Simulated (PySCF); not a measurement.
Molecule: SMILES CCPCC, C₄H₁₁P.

Geometry:
```json
{"atom": "C1", "x (Å)": "2.608", "y (Å)": "0.242", "z (Å)": "-0.435"}
{"atom": "C2", "x (Å)": "1.264", "y (Å)": "-0.470", "z (Å)": "-0.383"}
{"atom": "P3", "x (Å)": "0.037", "y (Å)": "0.410", "z (Å)": "0.708"}
{"atom": "C4", "x (Å)": "-1.522", "y (Å)": "-0.497", "z (Å)": "0.247"}
{"atom": "C5", "x (Å)": "-2.771", "y (Å)": "0.178", "z (Å)": "0.796"}
{"atom": "H6", "x (Å)": "3.031", "y (Å)": "0.376", "z (Å)": "0.572"}
{"atom": "H7", "x (Å)": "3.338", "y (Å)": "-0.327", "z (Å)": "-1.032"}
{"atom": "H8", "x (Å)": "2.516", "y (Å)": "1.241", "z (Å)": "-0.890"}
{"atom": "H9", "x (Å)": "0.850", "y (Å)": "-0.603", "z (Å)": "-1.396"}
{"atom": "H10", "x (Å)": "1.388", "y (Å)": "-1.480", "z (Å)": "0.043"}
{"atom": "H11", "x (Å)": "-0.166", "y (Å)": "1.543", "z (Å)": "-0.143"}
{"atom": "H12", "x (Å)": "-1.425", "y (Å)": "-1.513", "z (Å)": "0.667"}
{"atom": "H13", "x (Å)": "-1.588", "y (Å)": "-0.615", "z (Å)": "-0.848"}
{"atom": "H14", "x (Å)": "-2.723", "y (Å)": "0.281", "z (Å)": "1.891"}
{"atom": "H15", "x (Å)": "-2.899", "y (Å)": "1.188", "z (Å)": "0.375"}
{"atom": "H16", "x (Å)": "-3.676", "y (Å)": "-0.399", "z (Å)": "0.552"}
```

Geometry PBE0-D3(BJ)/def2-SVP throughout; GIAO in PySCF, gas phase, one conformer, non-relativistic; equivalent atoms averaged; basis pcSseg-1.

Question: How do the shifts δ (against TMS, H3PO4 at the same level) depend on the functional? (ppm; last column core-seconds on 1 thread of an Arm Neoverse V2, shared host)

Answer: 
| functional | kind | C2/C4 | C1/C5 | P3 | H11 | H9/H10/H12/H13 | H6/H7/H8/H14/H15/H16 | core-s |
| --- | --- | --- | --- | --- | --- | --- | --- | --- |
| WP04 | global hybrid | 23.1 | 15.5 | -38.9 | 2.57 | 1.35 | 1.10 | 10 |
| B97-2 | global hybrid | 21.4 | 14.2 | -69.2 | 2.92 | 1.45 | 1.16 | 11 |
| BHandHLYP | global hybrid | 20.2 | 13.4 | -64.8 | 2.82 | 1.35 | 1.15 | 11 |
| CAM-B3LYP | range-separated hybrid | 20.6 | 13.0 | -67.9 | 2.88 | 1.39 | 1.15 | 15 |
| wB97X-D | range-separated hybrid | 19.6 | 13.5 | -76.8 | 2.94 | 1.36 | 1.12 | 14 |
| LC-wPBE | range-separated hybrid | 17.0 | 12.2 | -91.4 | 2.94 | 1.28 | 1.07 | 19 |

Question: Which nucleus moves most, in ppm?

Answer: P3 (phosphorus bonded to 2 C, H): from -91.4 ppm with LC-wPBE to -38.9 ppm with WP04. The smallest spread is 0.08 ppm, at H6/H7/H8/H14/H15/H16. Proton shifts span only some 12 ppm, so a few tenths of a ppm matter as much there as several ppm in carbon.
